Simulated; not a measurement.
Two isomers of C3H4O: A = `OC1=CC1`, B = `C#COC`.

Computed with an electronic-structure code on PBE0-D4/def2-TZVP structures; ΔE is electronic, products minus reactants. CBS: MP2 limit from def2 TZ/QZ plus the TZ coupled-cluster correction, frozen cores. This one scheme is used for every species. DFT in def2-TZVPP. B3LYP here is the variant with VWN-RPA as its local correlation; programs differ in this. Each species was taken in one conformer, which may not be the lowest.

Problem. Which is lower in electronic energy at CCSD(T)/CBS, and by how much? (Estimate.)

Solution. The program gave: B, by 0.1 kcal/mol. So small a gap doesn't settle the order.

Problem. Give E(B) − E(A) in kcal/mol with LDA (SPW92), MP2/def2-TZVPP, PBE0-D4, CCSD(T)/def2-TZVPP, CCSD(T)/def2-SVP, CCSD/def2-TZVPP, B3LYP. (Best estimate.)

Solution. The calculation gave: LDA (SPW92) 7.9, MP2/def2-TZVPP 0.5, PBE0-D4 5.1, CCSD(T)/def2-TZVPP -0.5, CCSD(T)/def2-SVP 0.4, CCSD/def2-TZVPP -1.0, B3LYP -1.5. The order is the other way round with LDA (SPW92), MP2/def2-TZVPP, PBE0-D4, CCSD(T)/def2-SVP.

Largest T1 diagnostic: 0.012.

From r2SCAN to r2SCAN0 (25 % exact exchange), in def2-TZVPP and without D4, E(B) − E(A) moves by +0.8 kcal/mol. In def2-TZVPP, CCSD(T) changes the Hartree–Fock value by +5.7 kcal/mol (the triples alone add +0.4 kcal/mol) and MP2 changes it by +6.8 kcal/mol.

Wall times of runs on species here (8 atoms): PBE0-D4/def2-TZVPP single point (2 runs), 1.8 to 3.8 s each; CCSD(T)/def2-SVP single point (2 runs), 1.6 to 6.5 s each; PBE0-D4/def2-TZVP vibrational analysis, 63 s; CCSD(T)/def2-TZVPP single point (2 runs), 33 s to 1.8 min each. They ran on 2 threads of Arm Neoverse V2 (where recorded). Some hosts were shared, and the program was a development build.
